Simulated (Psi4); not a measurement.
# wB97X-V/def2-TZVP run of BNH6 (SMILES [BH3-][NH3+])

What is the vertical singlet–triplet gap of BNH6 at wB97X-V/def2-TZVP? 

Program for the calculation: Psi4 1.11.

**1. The molecule**

BNH6 has 8 atoms, charge 0, and is taken as a singlet. As SMILES, `[BH3-][NH3+]`. The coordinates come from a PBE0-D4/def2-TZVP relaxation.

Bond lengths: B1–N2 1.639 Å, B1–H3 1.212 Å, B1–H4 1.212 Å, B1–H5 1.212 Å, N2–H6 1.015 Å, N2–H7 1.015 Å, N2–H8 1.015 Å. Some angles: B1–N2–H6 110.9°, B1–N2–H7 110.9°, B1–N2–H8 110.9°, N2–B1–H3 105.3°, N2–B1–H4 105.3°, N2–B1–H5 105.3°, H6–N2–H7 108.0°, H6–N2–H8 108.0°, H7–N2–H8 108.0°, H3–B1–H4 113.3°.

**2. A single-point energy at wB97X-V/def2-TZVP**

calc.in

```
memory 1.6 GB

molecule mol {
  B     -0.191300     0.250800    -0.775400
  N      0.206500    -0.255100     0.731700
  H     -0.078200    -0.728400    -1.481000
  H     -1.332600     0.649700    -0.687200
  H      0.604400     1.126600    -1.038400
  H      0.140800     0.507000     1.398700
  H      1.156600    -0.611300     0.755300
  H     -0.414000    -0.996500     1.040500
  symmetry c1
}

set globals {
  reference rks
  puream true
  e_convergence 1e-09
  d_convergence 1e-08
  scf_type pk
  dft_radial_points 99
  dft_spherical_points 590
}

E, wfn = energy("wb97x-v/def2-TZVP", return_wfn=True)
```

Started as:

```sh
$ psi4 calc.in calc.out -n 1
```

calc.out:

```text
[...]
  Running in c1 symmetry.
[...]
  Nuclear repulsion =   40.754562783001887
[...]
  Multiplicity = 1
[...]
  Nalpha       = 9
  Nbeta        = 9
[...]
    Number of basis functions: 98
[...]
   @RKS iter   1:   -83.06551165417257   -4.59051e-01   5.60868e-03 DIIS/ADIIS
[...]
   @RKS iter  10:   -83.21740850760992   -7.30438e-12   2.63014e-09 DIIS
[...]
    Orbital Energies [Eh]
    ---------------------
    Doubly Occupied:
       1A    -14.486898     2A     -6.769445     3A     -1.083444
       4A     -0.665179     5A     -0.665148     6A     -0.637593
       7A     -0.465293     8A     -0.379166     9A     -0.379152
[...]
  @RKS Final Energy:   -83.21740850760992
   => Energetics <=
    Nuclear Repulsion Energy =             40.7545627830018873
    One-Electron Energy =                -191.1089740365416674
    Two-Electron Energy =                  75.9039151130191243
    DFT Exchange-Correlation Energy =      -8.8393608751838180
    Empirical Dispersion Energy =           0.0000000000000000
    VV10 Nonlocal Energy =                  0.0724485080945502
    Total Energy =                        -83.2174085076099175
[...]
 Multipole Moments:
 ------------------------------------------------------------------------------------
     Multipole            Electronic (a.u.)      Nuclear  (a.u.)        Total (a.u.)
 ------------------------------------------------------------------------------------
 L = 1.  Multiply by 2.5417464519 to convert [e a0] to [Debye]
 Dipole X            :          0.3986030            0.1242860            0.5228890
 Dipole Y            :         -0.5067469           -0.1581129           -0.6648598
 Dipole Z            :          1.5098054            0.4708985            1.9807039
 Magnitude           :                                                    2.1537501
[...]
```

Run time: 1.8 min. Hardware: 1 thread of Intel Xeon Platinum 8488C (Sapphire Rapids), shared host; peak memory 0.92 GiB.

**3. The triplet at the same level**

calc.inp

```
memory 1600 MB

molecule molecule1 {
  0 3
  B     -0.191300     0.250800    -0.775400
  N      0.206500    -0.255100     0.731700
  H     -0.078200    -0.728400    -1.481000
  H     -1.332600     0.649700    -0.687200
  H      0.604400     1.126600    -1.038400
  H      0.140800     0.507000     1.398700
  H      1.156600    -0.611300     0.755300
  H     -0.414000    -0.996500     1.040500
  symmetry c1
  no_reorient
  no_com
}

set basis def2-TZVP
set reference uks
set puream true
set e_convergence 1e-09
set d_convergence 1e-08
set scf_type pk
set dft_radial_points 99
set dft_spherical_points 590
set maxiter 200

energy('wb97x-v')
```

Started as:

```sh
$ psi4 calc.inp calc.out -n 1
```

calc.out:

```text
[...]
  Running in c1 symmetry.
[...]
  Nuclear repulsion =   40.754562783001901
[...]
  Multiplicity = 3
[...]
  Nalpha       = 10
  Nbeta        = 8
[...]
    Number of basis functions: 98
[...]
   @UKS iter   1:   -82.76735876590982   -1.60898e-01   5.98996e-03 ADIIS/DIIS
[...]
   @UKS iter  26:   -82.94521959616188   -2.52953e-12   6.92171e-09 DIIS
[...]
   @S^2 Observed:                2.007196287E+00
[...]
    Orbital Energies [Eh]
    ---------------------
    Alpha Occupied:
       1A    -14.469635     2A     -6.894180     3A     -1.080521
       4A     -0.735987     5A     -0.664892     6A     -0.655172
       7A     -0.545318     8A     -0.541829     9A     -0.470287
      10A     -0.119021
    Alpha Virtual:
      11A      0.108301    12A      0.112616    13A      0.115519
      14A      0.149774    15A      0.190351    16A      0.191361
      17A      0.196755    18A      0.214161    19A      0.271886
      20A      0.313155    21A      0.343973    22A      0.356090
      23A      0.407450    24A      0.473709    25A      0.483967
[...]
  @UKS Final Energy:   -82.94521959616188
   => Energetics <=
    Nuclear Repulsion Energy =             40.7545627830019015
    One-Electron Energy =                -190.1386514854278289
    Two-Electron Energy =                  75.1130085472255189
    DFT Exchange-Correlation Energy =      -8.7454520321702702
    Empirical Dispersion Energy =           0.0000000000000000
    VV10 Nonlocal Energy =                  0.0713125912088015
    Total Energy =                        -82.9452195961618770
[...]
 Multipole Moments:
 ------------------------------------------------------------------------------------
     Multipole            Electronic (a.u.)      Nuclear  (a.u.)        Total (a.u.)
 ------------------------------------------------------------------------------------
 L = 1.  Multiply by 2.5417464519 to convert [e a0] to [Debye]
 Dipole X            :         -1.3803562            1.0695850           -0.3107712
 Dipole Y            :          1.0861175           -1.1047339           -0.0186164
 Dipole Z            :         -2.7878163            2.3296544           -0.4581619
 Magnitude           :                                                    0.5539293
[...]
```

It took 4.8 min on 1 thread of Intel Xeon Platinum 8488C (Sapphire Rapids), shared host; peak memory 0.91 GiB.

**4. Outcome**

Level: wB97X-V/def2-TZVP.

| quantity | value |
| --- | --- |
| singlet: total energy | -83.21741 Eh |
| singlet: dipole moment | 5.47 D |
| singlet: HOMO energy | -10.32 eV |
| singlet: LUMO energy | 1.87 eV |
| singlet: HOMO–LUMO gap | 12.19 eV |
| triplet: total energy | -82.94522 Eh |
| triplet: dipole moment | 1.41 D |
| triplet: HOMO energy (highest over α and β) | -3.24 eV |
| triplet: ⟨S²⟩ | 2.007 |
| vertical energy of the triplet above the singlet | 7.407 eV |

What this shows: At this shape the triplet lies 7.41 eV (715 kJ/mol) above the singlet.
